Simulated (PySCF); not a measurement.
**doublet CH5FSi− at 6 levels**

We compute a comparison of 6 runs (UB3LYP/6-311+G**, UBHLYP/6-311+G**, UM06-L/6-311+G**, UPBE/6-311+G**, UPBE0/6-311+G**, UTPSS/6-311+G**) of doublet CH5FSi−. Input form: a Python script.

The calculation is run with PySCF 2.14.0.

1 further run of the same task is left out (it didn't finish).

### 1 Starting point

CH5FSi−: 8 atoms, total charge -1, spin state doublet. As SMILES of the parent species, `C[SiH2]F`. The shape is that of a PBE0-D4/def2-TZVP optimisation. That shape belongs to the parent species and isn't relaxed for this state.

Bond lengths: C1–Si2 1.853 Å, Si2–F3 1.604 Å, C1–H4 1.092 Å, C1–H5 1.094 Å, C1–H6 1.092 Å, Si2–H7 1.485 Å, Si2–H8 1.485 Å. Some angles: C1–Si2–F3 109.4°, C1–Si2–H7 111.5°, C1–Si2–H8 111.5°, F3–Si2–H7 107.3°, F3–Si2–H8 107.3°, Si2–C1–H4 111.0°, Si2–C1–H5 110.1°, Si2–C1–H6 111.1°, H7–Si2–H8 109.7°, H4–C1–H5 108.1°.

### 2 A single-point energy at UB3LYP/6-311+G(d,p) (run 1)

Contents of job.py:

```python
from pyscf import gto, dft

mol = gto.M(
    atom='''
C     -0.521400     0.700300    -0.437000
Si     0.448400    -0.642000     0.395200
F      1.946500    -0.649600    -0.178800
H     -0.562400     0.542500    -1.517100
H     -1.546700     0.713200    -0.056500
H     -0.077200     1.680300    -0.248400
H      0.538700    -0.420800     1.860700
H     -0.133700    -1.981200     0.126000
''',
    max_memory=1860,
    basis='6-311+g**',
    charge=-1,
    verbose=4,
    spin=1,
)

mf = dft.UKS(mol)
mf.xc = 'b3lyp'
mf.conv_tol = 1e-10
mf.grids.level = 5
mf.kernel()
if not mf.converged:
    mf = mf.newton().run(mf.mo_coeff, mf.mo_occ)

etot = mf.e_tot
print('Final energy', etot)
```

Run with:

```
OMP_NUM_THREADS=1 python job.py
```

Log:

```text
PySCF version 2.14.0

[... 57 lines left out ...]
WARN: HOMO -0.0355799999873685 >= LUMO -0.0355799999873646
[... 78 lines left out ...]
converged SCF energy = -430.555195050266  <S^2> = 0.75013409  2S+1 = 2.0001341
Final energy -430.5551950502658
```

Run time: 97 s. Hardware: 1 thread of Arm Neoverse V1, shared host; peak memory 0.54 GiB.

### 3 A single-point energy at UBHLYP/6-311+G(d,p) (run 2)

Contents of input.py:

```python
from pyscf import gto, dft

system = gto.M(
    atom=[
    ('C', (-0.521400, 0.700300, -0.437000)),
    ('Si', (0.448400, -0.642000, 0.395200)),
    ('F', (1.946500, -0.649600, -0.178800)),
    ('H', (-0.562400, 0.542500, -1.517100)),
    ('H', (-1.546700, 0.713200, -0.056500)),
    ('H', (-0.077200, 1.680300, -0.248400)),
    ('H', (0.538700, -0.420800, 1.860700)),
    ('H', (-0.133700, -1.981200, 0.126000)),
],
    max_memory=1860,
    spin=1,
    charge=-1,
    basis='6-311+g**',
    verbose=3,
)

mf = dft.UKS(system)
mf.xc = 'bhandhlyp'
mf.conv_tol = 1e-10
mf.grids.level = 5
mf.kernel()
if not mf.converged:
    mf = mf.newton().run(mf.mo_coeff, mf.mo_occ)

e_tot = mf.e_tot
print('E(%s) = %.9f' % ('BHLYP', e_tot))
```

Run with:

```
OMP_NUM_THREADS=1 python input.py
```

Log:

```text
WARN: HOMO -0.0106119167877063 >= LUMO -0.0106119167877111

converged SCF energy = -430.444772348422  <S^2> = 0.75020736  2S+1 = 2.0002073
E(BHLYP) = -430.444772348
```

It took 79 s on 1 thread of Arm Neoverse V1, shared host; peak memory 0.54 GiB.

### 4 A single-point energy at UM06-L/6-311+G(d,p) (run 3)

Contents of mol.xyz:

```xyz
8
CH5FSi
C     -0.521400     0.700300    -0.437000
Si     0.448400    -0.642000     0.395200
F      1.946500    -0.649600    -0.178800
H     -0.562400     0.542500    -1.517100
H     -1.546700     0.713200    -0.056500
H     -0.077200     1.680300    -0.248400
H      0.538700    -0.420800     1.860700
H     -0.133700    -1.981200     0.126000
```

Contents of input.py:

```python
from pyscf import gto, dft

mol = gto.M(
    atom='mol.xyz',
    charge=-1,
    basis='6-311+g**',
    verbose=4,
    max_memory=1860,
    spin=1,
)

mf = dft.UKS(mol)
mf.xc = 'm06-l'
mf.conv_tol = 1e-10
mf.grids.level = 5
mf.kernel()
if not mf.converged:
    mf = mf.newton().run(mf.mo_coeff, mf.mo_occ)

e_final = mf.e_tot
print('E(%s) = %.9f' % ('M06-L', e_final))
```

Run with:

```
OMP_NUM_THREADS=1 python input.py
```

Log:

```text
PySCF version 2.14.0

[... 57 lines left out ...]
WARN: HOMO -0.037536131734224 >= LUMO -0.0375361317342293
[... 70 lines left out ...]
converged SCF energy = -430.488397143862  <S^2> = 0.75133513  2S+1 = 2.0013347
E(M06-L) = -430.488397144
```

Run time: 2.7 min. Hardware: 1 thread of Arm Neoverse V1, shared host; peak memory 0.59 GiB.

Runs 4 to 5 aren't shown in full; the table further down has their settings and results.

### 5 A single-point energy at UTPSS/6-311+G(d,p) (run 6)

Contents of calc.py:

```python
from pyscf import gto, dft

mol = gto.Mole()
mol.atom = '''
C       -0.521400       0.700300      -0.437000
Si       0.448400      -0.642000       0.395200
F        1.946500      -0.649600      -0.178800
H       -0.562400       0.542500      -1.517100
H       -1.546700       0.713200      -0.056500
H       -0.077200       1.680300      -0.248400
H        0.538700      -0.420800       1.860700
H       -0.133700      -1.981200       0.126000
'''
mol.basis = '6-311+g**'
mol.max_memory = 1860
mol.charge = -1
mol.spin = 1
mol.verbose = 4
mol.build()

mf = dft.UKS(mol, xc='tpss')
mf.grids.level = 5
mf.conv_tol = 1e-10
mf.kernel()
if not mf.converged:
    mf = mf.newton().run(mf.mo_coeff, mf.mo_occ)

e_tot = mf.e_tot
print(f'total energy: {e_tot:.8f} hartree')
```

Run with:

```
OMP_NUM_THREADS=1 python calc.py
```

Log:

```text
PySCF version 2.14.0

[... 58 lines left out ...]
WARN: HOMO -0.048054241261483 >= LUMO -0.0480542412614843
[... 66 lines left out ...]
converged SCF energy = -430.562625177749  <S^2> = 0.75008886  2S+1 = 2.0000889
total energy: -430.56262518 hartree
```

Run time: 3.8 min. Hardware: 1 thread of Arm Neoverse V1, shared host; peak memory 0.58 GiB.

### 6 Overview of the runs

```tsv
run	level	energy (Eh)	HOMO energy (eV)	LUMO energy (eV)	⟨S²⟩	wall time
1	UB3LYP/6-311+G**	-430.555195	2.15	3.10	0.750	97 s
2	UBHLYP/6-311+G**	-430.444772	2.26	3.36	0.750	79 s
3	UM06-L/6-311+G**	-430.488397	2.58	3.30	0.751	2.7 min
4	UPBE/6-311+G**	-430.216037	2.33	2.65	0.750	51 s
5	UPBE0/6-311+G**	-430.251795	2.04	3.18	0.750	62 s
6	UTPSS/6-311+G**	-430.562625	2.41	2.72	0.750	3.8 min
```

### 7 Summary of results

| quantity | value |
| --- | --- |
| run 6: total energy | -430.56263 Eh |
| run 6: HOMO energy (highest over α and β) | 2.41 eV |
| run 6: LUMO energy (lowest over α and β) | 2.72 eV |
| run 6: ⟨S²⟩ | 0.750 |

What this shows: Totals of different functionals can't be ranked against each other. In runs 1, 2, 3, 4, 5, 6 the HOMO lies above zero, so the outermost electron may be held by the basis alone. All runs together took 11 min, the longest 3.8 min.
